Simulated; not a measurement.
`CSC(C)F` + NH₃ → `CSC(N)F` + CH₄  (substitution at a C–C bond)

Program: an electronic-structure code. Geometries: PBE0-D4/def2-TZVP. ΔE: electronic, gas phase. CCSD(T)/CBS adds triple-zeta CCSD(T) − MP2 to the extrapolated MP2 energy (def2 sets, frozen cores). This one scheme is used for every species. DFT in def2-TZVPP. B3LYP here is the variant with VWN-RPA as its local correlation; programs differ in this. One conformer a species, not always the lowest.

`CSC(C)F`:

```xyz
12

C     1.655    0.480   -0.580
S     0.687    1.208    0.751
C    -0.593   -0.029    0.985
C    -1.369   -0.410   -0.249
F    -0.064   -1.188    1.539
H     1.936   -0.544   -0.333
H     1.133    0.513   -1.536
H     2.562    1.080   -0.656
H    -1.248    0.417    1.740
H    -0.716   -0.869   -0.992
H    -1.839    0.472   -0.686
H    -2.144   -1.132    0.016
```

NH₃:

```xyz
4

N    -0.073   -0.130    0.239
H     0.480    0.699    0.416
H     0.476   -0.731   -0.363
H    -0.884    0.162   -0.292
```

`CSC(N)F`:

Cartesian coordinates in Å:
```
C -0.493 1.810 0.466
S 0.918 0.772 0.068
C 0.103 -0.832 -0.006
N 1.030 -1.767 -0.479
F -1.046 -0.738 -0.812
H -0.931 1.528 1.425
H -1.246 1.763 -0.319
H -0.112 2.829 0.541
H -0.269 -1.124 0.979
H 0.670 -2.711 -0.464
H 1.375 -1.531 -1.400
```

CH₄:

```xyz
5

C     0.000    0.000    0.000
H     0.703    0.331   -0.764
H     0.550   -0.355    0.871
H    -0.613   -0.809   -0.397
H    -0.640    0.833    0.290
```

| level | ΔE (kcal/mol) |
| --- | --- |
| r2SCAN-D4 | -1.4 |
| B3LYP-D4 | -1.2 |
| ωB97X-V | -0.9 |
| B2PLYP | -1.1 |
| PBE | -1.8 |
| HF/def2-TZVPP | -1.1 |
| MP2/def2-QZVPP | 0.7 |
| SCS-MP2/def2-QZVPP | 0.5 |

Task: What does CCSD(T)/CBS give? (Estimate.)

Result: Computed: +0.7 kcal/mol. The listed levels differ from it by -2.1, -1.9, -1.6, -1.8, -2.5, -1.8, 0.0, -0.2 kcal/mol.

Largest T1 diagnostic among the species: 0.011.

In def2-TZVPP, CCSD(T) changes the Hartree–Fock value by +1.3 kcal/mol (the triples alone add −0.1 kcal/mol) and MP2 changes it by +1.4 kcal/mol.

CCSD(T)/CBS has its own doubt, a few kJ/mol and more with outer-core shells, so smaller differences from it don't rank the levels.

Wall times of runs on species here (4 to 12 atoms): PBE0-D4/def2-TZVPP single point (4 runs), 0.25 to 2.6 s each on 2 to 4 threads; r2SCAN-D4/def2-TZVPP single point (4 runs), 0.6 to 4.2 s each on 2 to 4 threads; wB97X-V/def2-TZVPP single point (4 runs), 0.75 to 7 s each on 2 to 4 threads; CCSD(T)/def2-QZVPP single point (2 runs), 4.8 to 10 s each on 2 threads; PBE0-D4/def2-TZVP relaxation (4 runs), 0.85 to 23 s each on 2 to 4 threads; CCSD(T)/def2-TZVPP single point (4 runs), 0.55 s to 2.6 min each on 2 to 4 threads. They ran on various AMD EPYC, Arm Neoverse and Intel Xeon processors (where recorded). Some hosts were shared, and the program was a development build.
